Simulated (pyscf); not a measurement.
# Four-centre exchange: `[OH][Zr]([F])([F])[F]` + `[H][H]` → `[OH2]` + `[F][ZrH]([F])[F]`

Gas phase, singlet surface, charge 0. Bonds broken: O1–Zr2, H7–H8. Bonds formed: O1–H7, Zr2–H8. Structures and frequencies: ωB97X-D3(BJ)/def2-SVP in PySCF.

Transition state (Å):

```xyz
8

O     -0.1364     1.2431     1.0340
Zr     0.3878    -0.8320     1.0536
F      1.2417    -1.2127     2.7031
F     -0.3293    -2.4307     0.3163
F      1.6732    -0.4573    -0.3054
H     -0.1545     1.8990     0.3261
H     -1.1288     0.6316     1.2803
H     -1.5491    -0.3259     1.5120
```

One imaginary mode, 1144i cm⁻¹; descent along it reached the two sides named, in the forms told below.

```csv
bond,change,reactant side (Å),saddle,product side
O1–Zr2,breaks,1.908,2.140,2.351
H7–H8,breaks,0.761,1.071,2.550
O1–H7,forms,2.6,1.191,0.967
Zr2–H8,forms,2.8,2.054,1.867
```

Electronic energies relative to the separated reactants (kcal/mol):

```csv
level,barrier,reaction energy,reverse barrier
ωB97X-D3(BJ)/def2-TZVP,32.1,+40.2,-8.1
PBE/def2-TZVP,29.0,+38.9,-9.9
r²SCAN/def2-TZVP,30.1,+41.2,-11.2
B3LYP-D3(BJ)/def2-TZVP,32.5,+39.9,-7.4
PBE0-D3(BJ)/def2-TZVP,29.8,+38.3,-8.5
M06-2X/def2-TZVP,33.2,+40.7,-7.5
ωB97M-D3(BJ)/def2-TZVP,32.7,+38.4,-5.7
```

With ωB97M-D3(BJ)/def2-TZVP energies and thermal terms (ideal gas, 1 atm, RRHO with modes under 100 cm⁻¹ raised to 100, one conformer, R ln 2 for chiral ones without a mode under 150 cm⁻¹), in kcal/mol:

```
T (K)   ΔH‡   ΔG‡     ΔH     ΔG
-----  ----  ----  -----  -----
298    33.6  41.7  +40.7  +38.8
600    32.5  50.4  +39.5  +37.4
900    32.2  59.5  +38.5  +36.6
1200   32.4  68.5  +37.9  +36.0
```

On the product side the descent ends in an adduct with a O–Zr contact, 20.4 kcal/mol under the separated species and 12.3 kcal/mol under the saddle at ωB97X-D3(BJ)/def2-TZVP. At ωB97X-D3(BJ), PBE, r²SCAN, B3LYP-D3(BJ), PBE0-D3(BJ), M06-2X, ωB97M-D3(BJ) the saddle lies under the separated products, which points to a path from their complex (located at ωB97X-D3(BJ) alone), and parting the products costs more than the saddle. What is counted as broken (O–Zr) persists as a longer contact in the product adduct; parting that adduct is a step of its own. At the saddle there is also a short H–Zr contact that neither side keeps. This is the saddle that the search found; another between the same sides may lie lower. Elements past Kr carry the def2 core potentials, without spin-orbit coupling.
